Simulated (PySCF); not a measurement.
Lewis adducts of Ga(CH3)3. Isolated molecules, 0 K electronic values unless said otherwise. One relaxed conformer stands for each flexible species; it need not be the lowest. Strings in code marks are SMILES.

Calculation: PySCF with M06-2X/def2-TZVP // PBE0-D3(BJ)/def2-SVP. Delta-SCF ions had no search for a lower state. Excitations are Tamm–Dancoff values on a coarser integration grid. The basis has no diffuse functions, so Rydberg states are missing or too high.

```json
[
 {"species": "free base NH3 (`N`)", "S1 oscillator strength": "–", "vertical ionisation energy (Delta-SCF) (eV)": "11.00", "S1–T1 gap (TDA) (eV)": "–", "S1 excitation (TDA) (eV)": "–", "dipole moment (D)": "1.80"},
 {"species": "adduct with N(CH3)3 ([Ga(CH3)3(N(CH3)3)])", "S1 oscillator strength": "0.092", "vertical ionisation energy (Delta-SCF) (eV)": "8.79", "S1–T1 gap (TDA) (eV)": "0.25", "S1 excitation (TDA) (eV)": "6.81", "dipole moment (D)": "4.21"},
 {"species": "free base N(CH3)3 (`CN(C)C`)", "S1 oscillator strength": "0.052", "vertical ionisation energy (Delta-SCF) (eV)": "8.43", "S1–T1 gap (TDA) (eV)": "0.12", "S1 excitation (TDA) (eV)": "6.41", "dipole moment (D)": "0.48"},
 {"species": "adduct with CH3CN", "S1 oscillator strength": "0.000", "vertical ionisation energy (Delta-SCF) (eV)": "8.59", "S1–T1 gap (TDA) (eV)": "–", "S1 excitation (TDA) (eV)": "6.10", "dipole moment (D)": "7.30"},
 {"species": "adduct with H2S ([Ga(CH3)3(H2S)])", "S1 oscillator strength": "0.000", "vertical ionisation energy (Delta-SCF) (eV)": "9.17", "S1–T1 gap (TDA) (eV)": "0.37", "S1 excitation (TDA) (eV)": "6.18", "dipole moment (D)": "–"},
 {"species": "free base H2S (`S`)", "S1 oscillator strength": "–", "vertical ionisation energy (Delta-SCF) (eV)": "10.42", "S1–T1 gap (TDA) (eV)": "–", "S1 excitation (TDA) (eV)": "–", "dipole moment (D)": "1.14"}
]
```
